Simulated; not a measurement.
Reaction: CH4O (methanol, SMILES CO) → CH3O (SMILES C[O], doublet) + H (doublet) (the H-O bond breaks)
Each species at its own B3LYP-D3(BJ)/def2-TZVP minimum.

Quantity: bond dissociation energy (0 K, harmonic B3LYP-D3(BJ) zero-point energies), in kJ/mol. Radicals and triplets start from unrestricted determinants; spin-orbit coupling is neglected. CBS(X,Y): correlation extrapolated as X^-3, Hartree-Fock from the larger set. A bracket is a step between two methods taken in the basis named. Functionals run without relativity, which enters their misses. '+ core + X2C': CCSD(T) terms for core correlation (cc-pwCVTZ) and scalar relativity (cc-pVTZ-DK). For partners of very few electrons the exact lower level stands in for a higher one.

CCSD(T)/CBS(cc-pVTZ,cc-pVQZ) + [CCSDT(Q) - CCSD(T)]/cc-pVDZ + core + X2C gives 434.3 kJ/mol.

Q: What does PBE/def2-TZVPD give here, and how do the other levels compare?

A: PBE gives 405.6 kJ/mol, 28.7 kJ/mol below it. Differences of the others: B3LYP/def2-TZVPD -25.4; PBE0/def2-TZVPD -29.9; CCSD(T)/CBS(cc-pVTZ,cc-pVQZ) + core + X2C -0.1 kJ/mol. Nearer than PBE: B3LYP/def2-TZVPD, CCSD(T)/CBS(cc-pVTZ,cc-pVQZ) + core + X2C.
